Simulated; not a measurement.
# C2H3ClO (SMILES CC(=O)Cl) at RPA@PBE/cc-pVDZ

What is the vertical ionisation energy of C2H3ClO at RPA@PBE/cc-pVDZ? 

The results are computed with an electronic-structure code.

76 further runs of the same task are left out: 76 set aside as unsound or not needed.

## (1) The system as given

C2H3ClO: 7 atoms, total charge 0, spin state singlet. SMILES: `CC(=O)Cl`. Geometry: relaxed at PBE0-D4/def2-TZVP.

Bond lengths: C1–C2 1.491 Å, C2–O3 1.179 Å, C2–Cl4 1.794 Å, C1–H5 1.089 Å, C1–H6 1.091 Å, C1–H7 1.091 Å. Angles: C1–C2–O3 127.8°, C1–C2–Cl4 111.8°, O3–C2–Cl4 120.4°, C2–C1–H5 109.4°, C2–C1–H6 109.4°, C2–C1–H7 109.4°, H5–C1–H6 110.6°, H5–C1–H7 110.6°, H6–C1–H7 107.3°.

## (2) The energy at RPA@PBE/cc-pVDZ

run.yaml reads:

```yaml
crystal:
  periodic: [false, false, false]
  atoms:
    - symbol: C
      position_ang: [0.144710, 0.666770, 0.108700]
    - symbol: C
      position_ang: [0.017280, -0.815930, 0.021550]
    - symbol: O
      position_ang: [0.681540, -1.630880, 0.555040]
    - symbol: Cl
      position_ang: [-1.337090, -1.306820, -1.047030]
    - symbol: H
      position_ang: [0.973300, 0.921250, 0.767410]
    - symbol: H
      position_ang: [-0.788440, 1.089970, 0.484050]
    - symbol: H
      position_ang: [0.308710, 1.075650, -0.889730]
basis:
  gaussian:
    orbitals: cc-pVDZ
hamiltonian:
  xc: pbe
accuracy: high
correlation:
  method: rpa
  frozen_orbitals: {C: 1, Cl: 5, H: 0, O: 1}
magnetization:
  spin_polarized: false
```

Launch:

```bash
$ dft run run.yaml --threads 1 --pin off --max-ram 3480MiB --events-out events.jsonl --progress --plain --runs-dir runs
```

Output:

```text
Warning: RAYON_NUM_THREADS=1 ignored (pool sized by the plan → 1); use --threads N
Functional definition: PBE
  name "PBE"
  parameter kappa = 0.804
  parameter beta = 0.06672455060314922
  exchange = pbe_x(kappa = kappa, mu = beta*pi^2/3)
  correlation = pbe_c(beta = beta)
1746 factors; integrals over basis functions are off by at most 3.8e-9 eV
mean field evaluation 1: about -16676.0704 eV, gradient 5.7e1 eV
mean field evaluation 2: about -16676.0667 eV, gradient 5.7e1 eV
mean field evaluation 4: about -16680.0687 eV, gradient 3.8e1 eV
mean field evaluation 8: about -16683.1934 eV, gradient 3.3e-1 eV
mean field evaluation 16: about -16683.1933 eV, gradient 9.5e-6 eV
mean field -16683.19327584 eV, -613.0960446127 hartree, gradient 4.3e-8 eV, S^2 0.000000; 0 other end points of the search recorded, 0 dependent functions left out
8 core orbitals not correlated: weight in the atoms' cores, before any rotation towards them, 1.000 or more for the frozen orbitals, at most 0.000 for the correlated occupied ones
reference -16648.75926796 eV, -611.8306181632 hartree; 12, 12 occupied and 55, 55 virtual orbitals, 1746 factors
Total energy: -16673.83127881 eV, -612.7519975673 hartree
```

Run time: 6.3 s. Hardware: 1 thread of Arm Neoverse V2, shared host; peak memory 0.27 GiB.

## (3) The doublet cation, same level

run.yaml reads:

```yaml
crystal:
  periodic: [false, false, false]
  atoms:
    - {symbol: C, position_ang: [0.144710, 0.666770, 0.108700]}
    - {symbol: C, position_ang: [0.017280, -0.815930, 0.021550]}
    - {symbol: O, position_ang: [0.681540, -1.630880, 0.555040]}
    - {symbol: Cl, position_ang: [-1.337090, -1.306820, -1.047030]}
    - {symbol: H, position_ang: [0.973300, 0.921250, 0.767410]}
    - {symbol: H, position_ang: [-0.788440, 1.089970, 0.484050]}
    - {symbol: H, position_ang: [0.308710, 1.075650, -0.889730]}
basis:
  gaussian:
    orbitals: cc-pVDZ
hamiltonian:
  xc: {name: PBE}
total_charge: 1
magnetization:
  spin_polarized: true
  initial_magnetization: 1
accuracy: high
correlation:
  method: rpa
  frozen_orbitals: {C: 1, Cl: 5, H: 0, O: 1}
```

Launch:

```bash
$ dft run run.yaml --threads 1 --pin off --max-ram 3480MiB --events-out events.jsonl --progress --plain --runs-dir runs
```

Output:

```text
Warning: RAYON_NUM_THREADS=1 ignored (pool sized by the plan → 1); use --threads N
[... 6 set-up lines as earlier in the session ...]
1745 factors; integrals over basis functions are off by at most 3.8e-9 eV
mean field evaluation 1: about -16650.2941 eV, gradient 6.7e1 eV
mean field evaluation 2: about -16650.2872 eV, gradient 6.7e1 eV
mean field evaluation 4: about -16658.6544 eV, gradient 5.2e1 eV
mean field evaluation 8: about -16672.4498 eV, gradient 5.2e0 eV
mean field evaluation 16: about -16672.5911 eV, gradient 1.9e-3 eV
mean field evaluation 32: about -16669.6106 eV, gradient 1.9e1 eV
mean field evaluation 64: about -16649.1693 eV, gradient 3.8e1 eV
mean field -16672.59105901 eV, -612.7064203304 hartree, gradient 1.7e-8 eV, S^2 0.754470; 4 other end points of the search recorded, 0 dependent functions left out
8 core orbitals not correlated: weight in the atoms' cores, before any rotation towards them, 1.000 or more for the frozen orbitals, at most 0.000 for the correlated occupied ones
reference -16638.01739902 eV, -611.4358617608 hartree; 12, 11 occupied and 55, 56 virtual orbitals, 1745 factors
Total energy: -16663.22374083 eV, -612.3621777369 hartree
```

It took 14 s on 1 thread of Arm Neoverse V2, shared host; peak memory 0.34 GiB.

## (4) Summary of results

At RPA@PBE/cc-pVDZ, 8 core orbitals frozen:

| quantity | value |
| --- | --- |
| singlet C2H3ClO: total energy | -612.75200 Eh |
| singlet C2H3ClO: RPA correlation energy (valence) | -921.4 mEh |
| doublet cation: total energy | -612.36218 Eh |
| doublet cation: RPA correlation energy (valence) | -926.3 mEh |
| doublet cation: ⟨S²⟩ of the reference determinant | 0.754 |
| vertical ionisation energy (to the doublet cation) | 10.608 eV |

In words: Removing an electron at fixed nuclei costs 10.61 eV (1023 kJ/mol).
